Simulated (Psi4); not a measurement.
# BNH6O (SMILES [NH3+][BH2-]O): PBE0/cc-pVDZ

What is the vertical ionisation energy of BNH6O at PBE0/cc-pVDZ? 

The calculation is run with Psi4 1.11.

3 further runs of the same task are left out: 3 that didn't finish.

## Step 1: Starting point

BNH6O has 9 atoms, charge 0, and is taken as a singlet. SMILES: `[NH3+][BH2-]O`. The shape is that of a GFN2-xTB optimisation. This is one conformer, not always the lowest.

Bond lengths: N1–B2 1.790 Å, B2–O3 1.407 Å, N1–H4 1.012 Å, N1–H5 1.012 Å, N1–H6 1.013 Å, B2–H7 1.186 Å, B2–H8 1.195 Å, O3–H9 0.955 Å. Some angles: N1–B2–O3 103.8°, N1–B2–H7 101.1°, N1–B2–H8 101.9°, O3–B2–H7 112.3°, O3–B2–H8 117.8°, B2–N1–H4 109.7°, B2–N1–H5 104.6°, B2–N1–H6 110.3°, B2–O3–H9 113.0°, H7–B2–H8 116.7°.

## Step 2: Energy and gradient at PBE0/cc-pVDZ

calc.py reads:

```python
import psi4

psi4.set_memory(1600000000)
psi4.set_num_threads(1)
psi4.core.set_output_file('output.dat', False)

mol = psi4.geometry("""
N
B 1 1.789869
O 2 1.407303 1 103.80065
H 1 1.01152 2 109.73313 3 170.34368
H 1 1.01246 4 110.95221 2 115.1078
H 1 1.012606 4 110.88726 5 122.76024
H 2 1.185869 3 112.3185 1 108.37439
H 2 1.194532 7 116.69753 3 -140.37422
H 3 0.955037 2 113.00169 7 -160.45898
symmetry c1
""")

options = {'basis': 'cc-pVDZ', 'reference': 'rks', 'puream': True, 'e_convergence': 1e-09, 'd_convergence': 1e-08, 'scf_type': 'pk', 'dft_radial_points': 99, 'dft_spherical_points': 590}
psi4.set_options(options)

e, wfn = psi4.gradient('pbe0', return_wfn=True)
psi4.oeprop(wfn, 'MULLIKEN_CHARGES', 'LOWDIN_CHARGES', 'WIBERG_LOWDIN_INDICES')
print('gradient / Eh bohr^-1')
print(e.np.round(6))
print(f'energy = {wfn.energy():.10f} Eh')
```

Command:

```sh
$ python calc.py
```

output.dat:

```text
[...]
  Running in c1 symmetry.
[...]
  Nuclear repulsion =   77.651236581380104
[...]
  Multiplicity = 1
[...]
  Nalpha       = 13
  Nbeta        = 13
[...]
    Number of basis functions: 72
[...]
   @RKS iter   1:  -158.02260004126438   -3.81462e-01   1.08706e-02 DIIS/ADIIS
[...]
   @RKS iter  11:  -158.29614669250415   -7.67386e-13   2.53734e-09 DIIS
[...]
    Orbital Energies [Eh]
    ---------------------
    Doubly Occupied:
       1A    -19.162128     2A    -14.449419     3A     -6.746250
       4A     -0.987798     5A     -0.947640     6A     -0.551768
       7A     -0.550743     8A     -0.528499     9A     -0.443681
      10A     -0.371572    11A     -0.343669    12A     -0.265041
      13A     -0.262848
[...]
  @RKS Final Energy:  -158.29614669250415
   => Energetics <=
    Nuclear Repulsion Energy =             77.6512365813801040
    One-Electron Energy =                -368.9255833799469997
    Two-Electron Energy =                 149.4419388155517083
    DFT Exchange-Correlation Energy =     -16.4637387094889434
    Empirical Dispersion Energy =           0.0000000000000000
    VV10 Nonlocal Energy =                  0.0000000000000000
    Total Energy =                       -158.2961466925041520
[...]
 Multipole Moments:
 ------------------------------------------------------------------------------------
     Multipole            Electronic (a.u.)      Nuclear  (a.u.)        Total (a.u.)
 ------------------------------------------------------------------------------------
 L = 1.  Multiply by 2.5417464519 to convert [e a0] to [Debye]
 Dipole X            :         -0.1387221            0.6457856            0.5070634
 Dipole Y            :         -1.6737247            1.6504109           -0.0233138
 Dipole Z            :          0.6803054           -2.5598487           -1.8795433
 Magnitude           :                                                    1.9468795
[...]
  -Total Gradient:
     Atom            X                  Y                   Z
    ------   -----------------  -----------------  -----------------
       1        0.000288945703    -0.002411031769    -0.022520697261
       2       -0.006219505724     0.009585426329     0.013962570996
       3        0.007479057725     0.011449542178    -0.002626834200
       4        0.000756032172    -0.004214553008     0.006151262514
       5        0.003282696392     0.002562089287     0.005191560260
       6       -0.002839085130     0.001183609429     0.004750620730
       7        0.015437982365    -0.008682394180    -0.001546540087
       8       -0.012483239668    -0.009582674634    -0.001848900377
       9       -0.005707622783     0.000102349189    -0.001515121259
[...]
  Mulliken Charges: (a.u.)
   Center  Symbol    Alpha    Beta     Spin     Total
       1     N     3.50993  3.50993  0.00000 -0.01986
       2     B     2.50638  2.50638  0.00000 -0.01276
       3     O     4.10130  4.10130  0.00000 -0.20260
       4     H     0.43478  0.43478  0.00000  0.13044
       5     H     0.43437  0.43437  0.00000  0.13126
       6     H     0.43980  0.43980  0.00000  0.12040
       7     H     0.55931  0.55931  0.00000 -0.11862
       8     H     0.57581  0.57581  0.00000 -0.15162
       9     H     0.43832  0.43832  0.00000  0.12336
   Total alpha = 13.00000, Total beta = 13.00000, Total charge =  0.00000
[...]
```

On the terminal:

```text
Memory set to   1.490 GiB by Python driver.
  Threads set to 1 by Python driver.
gradient / Eh bohr^-1
[[ 0.000289 -0.002411 -0.022521]
 [-0.00622   0.009585  0.013963]
 [ 0.007479  0.01145  -0.002627]
 [ 0.000756 -0.004215  0.006151]
 [ 0.003283  0.002562  0.005192]
 [-0.002839  0.001184  0.004751]
 [ 0.015438 -0.008682 -0.001547]
 [-0.012483 -0.009583 -0.001849]
 [-0.005708  0.000102 -0.001515]]
energy = -158.2961466925 Eh
```

It took 17 s on 1 thread of Intel Xeon 6975P-C (Granite Rapids), shared host; peak memory 0.81 GiB.

## Step 3: The doublet cation: a single-point energy at UPBE0/cc-pVDZ

calc.dat reads:

```
memory 1600 MB

molecule geom {
  1 2
  N     -1.12404689     1.11195265    -1.21431911
  B      0.79330703    -1.25557183     0.25501854
  O      2.04540176     0.05844923     2.19875304
  H     -1.87715945     0.42146562    -2.82982708
  H      0.08263772     2.55043107    -1.58215430
  H     -2.49740535     1.69342137    -0.01538237
  H      2.16978354    -1.80138143    -1.42704558
  H     -0.74370172    -2.79840093     0.84903505
  H      1.15118336     0.01961536     3.76592181
  units bohr
  symmetry c1
}

set reference uks
set puream true
set e_convergence 1e-09
set d_convergence 1e-08
set scf_type pk
set dft_radial_points 99
set dft_spherical_points 590
set maxiter 200

e, wfn = energy("pbe0/cc-pVDZ", return_wfn=True)
print_variables()
```

Command:

```sh
$ psi4 calc.dat calc.out -n 1
```

calc.out:

```text
[...]
  Running in c1 symmetry.
[...]
  Nuclear repulsion =   77.651244944947948
[...]
  Multiplicity = 2
[...]
  Nalpha       = 13
  Nbeta        = 12
[...]
    Number of basis functions: 72
[...]
   @UKS iter   1:  -157.76399271276179   -1.22854e-01   9.06012e-03 DIIS/ADIIS
[...]
   @UKS iter  26:  -157.93717135576262   -2.35900e-12   6.86281e-09 DIIS
[...]
   @S^2 Observed:                7.561170667E-01
[...]
    Orbital Energies [Eh]
    ---------------------
    Alpha Occupied:
       1A    -19.513569     2A    -14.691579     3A     -7.045815
       4A     -1.320805     5A     -1.183201     6A     -0.844175
       7A     -0.779947     8A     -0.775981     9A     -0.739727
      10A     -0.677419    11A     -0.662724    12A     -0.593969
      13A     -0.557285
    Alpha Virtual:
      14A     -0.159463    15A     -0.129672    16A     -0.082321
      17A     -0.072203    18A     -0.068671    19A     -0.036540
      20A     -0.008775    21A      0.005875    22A      0.083658
      23A      0.102944    24A      0.239537    25A      0.267068
[...]
  @UKS Final Energy:  -157.93717135576262
   => Energetics <=
    Nuclear Repulsion Energy =             77.6512449449479476
    One-Electron Energy =                -361.6598292060726294
    Two-Electron Energy =                 142.2535547047523039
    DFT Exchange-Correlation Energy =     -16.1821417993902550
    Empirical Dispersion Energy =           0.0000000000000000
    VV10 Nonlocal Energy =                  0.0000000000000000
    Total Energy =                       -157.9371713557626151
[...]
 Multipole Moments:
 ------------------------------------------------------------------------------------
     Multipole            Electronic (a.u.)      Nuclear  (a.u.)        Total (a.u.)
 ------------------------------------------------------------------------------------
 L = 1.  Multiply by 2.5417464519 to convert [e a0] to [Debye]
 Dipole X            :          1.5181074           -2.5043616           -0.9862542
 Dipole Y            :         -0.0452153            0.5288151            0.4835998
 Dipole Z            :          1.3012194           -1.7726384           -0.4714190
 Magnitude           :                                                    1.1953250
[...]
```

It took 35 s on 1 thread of Intel Xeon 6975P-C (Granite Rapids), shared host; peak memory 0.82 GiB.

## Step 4: Results

Level: PBE0/cc-pVDZ.

```
                                          quantity          value
                       singlet BNH6O: total energy  -158.29615 Eh
                      singlet BNH6O: dipole moment         4.95 D
                        singlet BNH6O: HOMO energy       -7.15 eV
                        singlet BNH6O: LUMO energy        1.01 eV
                      singlet BNH6O: HOMO–LUMO gap        8.17 eV
           singlet BNH6O: largest force on an atom     1.165 eV/Å
                      doublet cation: total energy  -157.93717 Eh
doublet cation: HOMO energy (highest over α and β)      -14.50 eV
 doublet cation: LUMO energy (lowest over α and β)      -12.37 eV
                              doublet cation: ⟨S²⟩          0.756
vertical ionisation energy (to the doublet cation)       9.768 eV
```

**Reading.** The vertical ionisation energy comes to 9.77 eV (942 kJ/mol). The largest force (singlet BNH6O) is 1.16 eV/Å: the shape isn't a stationary point for this species at this level. The negative HOMO energy of the first species, 7.15 eV, lies 2.62 eV below that difference.
